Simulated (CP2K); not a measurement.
# CH5BO (BH2(OMe)) at AM1

Aim: the energy difference between two shapes of CH5BO (BH2(OMe)) at AM1, from 2 runs. 

The calculation is run with CP2K 2026.2.

2 further runs of the same task are left out: 1 that didn't finish, 1 set aside as unsound or not needed.

## Step 1: The system as given

CH5BO has 8 atoms, charge 0, and is taken as a singlet. SMILES: `[H]B([H])OC`. The coordinates come from a GFN2-xTB relaxation.

Bond lengths: B1–O4 1.321 Å, O4–C5 1.404 Å, B1–H2 1.183 Å, B1–H3 1.172 Å, C5–H6 1.092 Å, C5–H7 1.093 Å, C5–H8 1.094 Å. Angles: B1–O4–C5 124.9°, H2–B1–O4 122.5°, H3–B1–O4 115.3°, O4–C5–H6 108.6°, O4–C5–H7 108.8°, O4–C5–H8 111.9°, H2–B1–H3 122.2°, H6–C5–H7 108.8°, H6–C5–H8 109.5°, H7–C5–H8 109.3°.

## Step 2: Energy and forces at AM1

File run.inp:

```
&global
   project run
   run_type ENERGY_FORCE
   print_level MEDIUM
&end
&force_eval
   method Quickstep
   &dft
      &qs
         method AM1
         eps_default 1.0E-10
         &se
            &coulomb
               cutoff [angstrom] 50
               rc_range [angstrom] 0
            &end
            &exchange
               cutoff [angstrom] 50
               rc_range [angstrom] 0
            &end
         &end
      &end
      &poisson
         periodic NONE
         poisson_solver ANALYTIC
      &end
      &scf
         scf_guess ATOMIC
         eps_scf 1.0E-06
         max_scf 40
         &ot
            minimizer DIIS
            preconditioner FULL_ALL
         &end
         &outer_scf
            eps_scf 1.0E-06
            max_scf 5
         &end
      &end
      &print
         &moments
            periodic F
            reference COM
            max_moment 1
         &end
         &mo_cubes
            nlumo 3
            nhomo -1
            write_cube F
         &end
         &hirshfeld OFF
         &end
      &end
   &end
   &subsys
      &cell
         abc 14.6 15.6 15
         periodic NONE
      &end
      &coord
         B      7.453115     8.705980     8.288475
         H      8.586785     8.471060     8.047605
         H      7.134955     9.577430     9.004875
         O      6.458325     8.010130     7.768535
         C      6.608775     6.924310     6.890795
         H      6.013215     7.115240     5.995125
         H      6.230825     6.022570     7.379175
         H      7.654035     6.770960     6.607605
      &end
   &end
   &print
      &forces ON
      &end
   &end
&end
```

On the command line:

```console
OMP_NUM_THREADS=1 cp2k.psmp -i run.inp > run.out 2>&1
```

Output:

```text
CP2K| version string:                                       CP2K version 2026.2
[...]
 GLOBAL| Method name                                                        CP2K
[...]
 GLOBAL| Run type                                                   ENERGY_FORCE
[...]
                             - Atoms:                                          8
[...]
                             - Spherical basis functions:                     17
[...]
 Number of electrons:                                                         18
[...]
     1 OT DIIS     0.15E+00    0.0     0.41359114       -17.4308904872 -1.74E+01
[...]
     6 OT DIIS     0.15E+00    0.0     0.00000034       -21.5883569267 -8.60E-11
  *** SCF run converged in     6 steps ***
  Core-core repulsion energy [eV]:                            915.31813699772442
  Core Hamiltonian energy [eV]:                              -920.95414730906816
  Two-electron integral energy [eV]:                        -1163.62611370700142
  Electronic energy [eV]:                                   -1502.76720416256899
  Total energy [eV]:                                         -587.44906716484445
  Atomic reference energy [eV]:                               584.78921804552328
  Heat of formation [kcal/mol]:                               -61.33758270150530
[...]
 SE_DIPOLE| Moment [Debye]         -0.37980233       1.10208589       0.90633367
 SE_DIPOLE| Derivative [a.u.]       0.00000000       0.00000000       0.00000000
 *** WARNING in qs_scf_post_se.F:140 :: Printing of MO cube files not ***
 *** implemented for Semi-Empirical method.                           ***
 ENERGY| Total FORCE_EVAL ( QS ) energy [hartree]            -21.588356926705522
 FORCES| Atomic forces [hartree/bohr]
 FORCES|   Atom     x               y               z               |f|
 FORCES|      1  1.87645384E-02 -5.66418938E-03 -5.59153271E-03   2.03827422E-02
 FORCES|      2  8.37443908E-03 -3.61338265E-03 -3.24228667E-03   9.67988569E-03
 FORCES|      3 -9.26659429E-03  9.80019970E-03  8.37450726E-03   1.58759584E-02
 FORCES|      4 -3.10404748E-02  1.24552875E-02  1.10573888E-02   3.52265682E-02
 FORCES|      5  1.36320369E-02 -4.55420513E-03 -3.55802028E-03   1.48065094E-02
 FORCES|      6 -1.18320057E-02  7.96154006E-03 -1.45826264E-02   2.03969476E-02
 FORCES|      7 -7.48501818E-03 -1.42007788E-02  1.22931130E-02   2.02190069E-02
 FORCES|      8  1.88530785E-02 -2.18447135E-03 -4.75054298E-03   1.95647168E-02
 FORCES| Sum     1.59594560E-16 -4.30211422E-16 -1.11022302E-16
 FORCES| Total atomic force                                       4.72099823E-16
[...]
```

It took 0.95 s on 1 thread of Arm Neoverse N1, shared host; peak memory 0.14 GiB.

## Step 3: The distorted shape

File molecule.inp:

```
&FORCE_EVAL
 METHOD QS
 &DFT
  CHARGE 0
  MULTIPLICITY 1
  # Quickstep
  &QS
   METHOD AM1
   EPS_DEFAULT 1.0E-10
   &SE
    &COULOMB
     CUTOFF [angstrom] 50
     RC_RANGE [angstrom] 0
    &END COULOMB
    &EXCHANGE
     CUTOFF [angstrom] 50
     RC_RANGE [angstrom] 0
    &END EXCHANGE
   &END SE
  &END QS
  &POISSON
   PERIODIC NONE
   POISSON_SOLVER ANALYTIC
  &END POISSON
  # self-consistent field
  &SCF
   SCF_GUESS ATOMIC
   EPS_SCF 1.0E-06
   MAX_SCF 40
   &OT ON
    MINIMIZER DIIS
    PRECONDITIONER FULL_ALL
   &END OT
   &OUTER_SCF
    EPS_SCF 1.0E-06
    MAX_SCF 5
   &END OUTER_SCF
  &END SCF
  # extra output
  &PRINT
   &MOMENTS
    PERIODIC F
    REFERENCE COM
    MAX_MOMENT 1
   &END MOMENTS
   &MO_CUBES
    NLUMO 3
    NHOMO -1
    WRITE_CUBE F
   &END MO_CUBES
   &HIRSHFELD OFF
   &END HIRSHFELD
  &END PRINT
 &END DFT
 &SUBSYS
  # box in angstrom
  &CELL
   ABC [angstrom] 14.6 15.5 15
   PERIODIC NONE
  &END CELL
  &COORD
   B      7.434910     8.661658     8.275964
   H      8.580434     8.436924     8.050120
   H      7.127350     9.515314     9.018968
   O      6.448782     7.979842     7.793310
   C      6.581266     6.874738     6.846666
   H      6.019566     7.032032     5.981032
   H      6.194410     5.984685     7.362761
   H      7.649912     6.726700     6.565218
  &END COORD
 &END SUBSYS
 &PRINT
  &FORCES ON
  &END FORCES
 &END PRINT
&END FORCE_EVAL

&GLOBAL
 PROJECT molecule
 RUN_TYPE ENERGY_FORCE
 PRINT_LEVEL MEDIUM
&END GLOBAL
```

On the command line:

```console
OMP_NUM_THREADS=1 cp2k.psmp -i molecule.inp -o molecule.out
```

Output:

```text
CP2K| version string:                                       CP2K version 2026.2
[...]
 GLOBAL| Method name                                                        CP2K
[...]
 GLOBAL| Run type                                                   ENERGY_FORCE
[...]
                             - Atoms:                                          8
[...]
                             - Spherical basis functions:                     17
[...]
 Number of electrons:                                                         18
[...]
     1 OT DIIS     0.15E+00    0.0     0.41795717       -17.4193649532 -1.74E+01
[...]
     6 OT DIIS     0.15E+00    0.0     0.00000019       -21.5829542206 -4.24E-11
  *** SCF run converged in     6 steps ***
  Core-core repulsion energy [eV]:                            909.75702248886091
  Core Hamiltonian energy [eV]:                              -920.29842223309140
  Two-electron integral energy [eV]:                        -1153.52130462388050
  Electronic energy [eV]:                                   -1497.05907454503154
  Total energy [eV]:                                         -587.30205205617062
  Atomic reference energy [eV]:                               584.78921804552328
  Heat of formation [kcal/mol]:                               -57.94733348731155
[...]
 SE_DIPOLE| Moment [Debye]         -0.25108716       1.28289329       1.13401069
 SE_DIPOLE| Derivative [a.u.]       0.00000000       0.00000000       0.00000000
 *** WARNING in qs_scf_post_se.F:140 :: Printing of MO cube files not ***
 *** implemented for Semi-Empirical method.                           ***
 ENERGY| Total FORCE_EVAL ( QS ) energy [hartree]            -21.582954220635607
 FORCES| Atomic forces [hartree/bohr]
 FORCES|   Atom     x               y               z               |f|
 FORCES|      1  4.25585496E-02  4.91598430E-03  5.01545801E-03   4.31341149E-02
 FORCES|      2  4.14705448E-03 -2.32603667E-03 -4.50009053E-03   6.54670316E-03
 FORCES|      3 -8.85273822E-03  1.14930748E-02  9.30328993E-03   1.72340635E-02
 FORCES|      4 -4.81710811E-02 -3.36192642E-02 -3.29221504E-02   6.73392602E-02
 FORCES|      5  4.11299122E-02  8.73504393E-03  4.99924356E-02   6.53239182E-02
 FORCES|      6 -3.15317406E-02  2.01603546E-02 -3.92619834E-02   5.42419939E-02
 FORCES|      7 -3.77536485E-03 -1.01003130E-02  1.02601846E-02   1.48842565E-02
 FORCES|      8  4.49540839E-03  7.41156240E-04  2.11285623E-03   5.02216792E-03
 FORCES| Sum    -5.68989300E-16  5.68989300E-16 -3.74700271E-16
 FORCES| Total atomic force                                       8.87636153E-16
[...]
```

Run time: 0.93 s. Hardware: 1 thread of Arm Neoverse N1, shared host; peak memory 0.14 GiB.

## Step 4: Outcome

Level: AM1.

```
                                                  quantity           value
                                 first shape: total energy    -21.58836 Eh
                                first shape: dipole moment          1.48 D
    first shape: heat of formation at this unrelaxed shape  -61.3 kcal/mol
                     first shape: largest force on an atom      1.811 eV/Å
                             distorted shape: total energy    -21.58295 Eh
                            distorted shape: dipole moment          1.73 D
distorted shape: heat of formation at this unrelaxed shape  -57.9 kcal/mol
                 distorted shape: largest force on an atom      3.463 eV/Å
                    energy change with the atoms displaced        0.147 eV
```

What this shows: With the atoms displaced the energy rises by 0.15 eV (14.2 kJ/mol). The first shape isn't relaxed at this level, so the change isn't measured from a minimum. The largest force (first shape) is 1.81 eV/Å: the shape isn't a stationary point for this species at this level.
